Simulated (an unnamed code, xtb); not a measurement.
One start relaxed at several levels (xtb for GFN2-xTB, else the unnamed code in def2-TZVP; the unnamed code runs unrestricted): [AlCl3]+ (intended: bonds Al1–Cl2, Al1–Cl3, Al1–Cl4), positions of Al1 and Cl4 exchanged.

```xyz
4

Al     0.9932     1.6376    -0.6767
Cl     1.0355    -1.5742     0.7587
Cl    -2.0286    -0.0633    -0.0819
Cl     0.0000     0.0000     0.0000
```
Charge +1, spin multiplicity 2.

The start has about C2v symmetry, which a relaxation tends to keep; saddle points are then followed down their imaginary modes, and whether a run stops on one can hang on numerical noise. Bonds are judged by distance (1.2 times the sum of covalent radii, 1.32 for bridging hydrogen, 1.5 where pieces are held stiffly; atoms across a flat four-ring of two O, N, S or halogen bridges, and doubly bridged s-block atoms, are not joined).

The multiplicity alone is fixed; the levels may sit in different spatial states.

| level | first stationary point | lowering from it (kcal/mol) | final structure | point group | Al–Cl bonds (Å) | Cl–Cl bonds (Å) | lowest mode (cm⁻¹) | rough cost (core-s, shared machine) |
|---|---|---|---|---|---|---|---|---|
| GFN2-xTB | minimum | 0.0 | same bonds | D3h | 2.037 | - | 60 | - |
| PBE | saddle of order 2, 180i, 66i cm⁻¹ | 48.4 | lost Al–Cl; formed Cl–Cl (bonds: 2 Al–Cl, 1 Cl–Cl) | Cs | 2.068 to 2.422 | 2.015 | 49 | 500 |
| B3LYP (VWN5) | saddle of order 2, 104i, 98i cm⁻¹ (smaller imaginary values count as noise) | 38.3 | ___ | Cs | ___ | ___ | 27 | 700 |

Estimate the withheld B3LYP (VWN5) entries.


- B3LYP (VWN5), final structure: complex of AlCl + Cl2 (closest contact Cl···Cl 3.3 Å, total charge +1)
- B3LYP (VWN5), Al–Cl bonds (Å): 2.081
- B3LYP (VWN5), Cl–Cl bonds (Å): 1.988

GFN2-xTB: During the relaxation Al moves back to the centre and Cl4 moves out, which restores the intended bonds.
GFN2-xTB: This xTB method has no spin polarisation; the multiplicity only sets the occupations.
PBE: Another start of this set ends 57.2 kcal/mol lower at this level (the intended structure, bonds Al1–Cl2, Al1–Cl3, Al1–Cl4; D3h).
PBE, B3LYP (VWN5): At the end point <S²> = 0.75.
PBE: At point 2: Which piece holds the charge and spin is not read from the run.
B3LYP (VWN5): Another start of this set ends 71.2 kcal/mol lower at this level (the intended structure, bonds Al1–Cl2, Al1–Cl3, Al1–Cl4; C2v).
B3LYP (VWN5): Which piece holds the charge and spin is not read from the run.
B3LYP (VWN5): At the end point: Distances between the pieces and their soft modes are only loosely converged.
